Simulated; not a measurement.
The cluster C₄H₅⁺, relaxed as a singlet with RKS PBE-D4/def2-SVP, starting from the GFN1-xTB geometry. Force threshold 0.02 eV/Å.

The structure comes from a short search, and lower isomers may exist.

Start:

Cartesian coordinates in Å:
```
C -0.148 0.508 1.102
C -0.710 -0.107 -0.156
C 0.903 0.160 0.207
C 0.559 -0.786 -0.718
H -0.359 1.526 1.413
H 0.787 -1.757 -1.109
H -1.096 -1.062 0.235
H 1.416 1.059 -0.149
H -1.352 0.458 -0.824
```

Q: Estimate the energy that the relaxation releases and the steps that it takes.

A: 94.1 kcal/mol, in 18 steps; 9.5 s on 4 threads of Arm Neoverse V2 on a shared host. No frequencies were taken in this run, so the end may be a saddle point.

Q: Does the start keep its bonding?

A: Bonds lost: C2–H7 (atoms count from 1). Bonds formed: C4–H7 (atoms count from 1). The end is the same structure that another start reached.

Q: Predict the relaxed structure.

A: 
```xyz
9

C    -0.2845    0.8177    0.8683
C    -0.8488    0.1492   -0.2195
C     0.8204    0.2048    0.2750
C     0.1379   -0.9849   -0.3547
H    -0.4930    1.7127    1.4714
H     0.4482   -1.3102   -1.3649
H    -0.0408   -1.8236    0.3428
H     1.7812    0.6721   -0.0201
H    -1.5205    0.5622   -0.9983
```
Bond lengths: 5 × C–C 1.40 to 1.74 Å; 5 × C–H 1.10 to 1.11 Å.
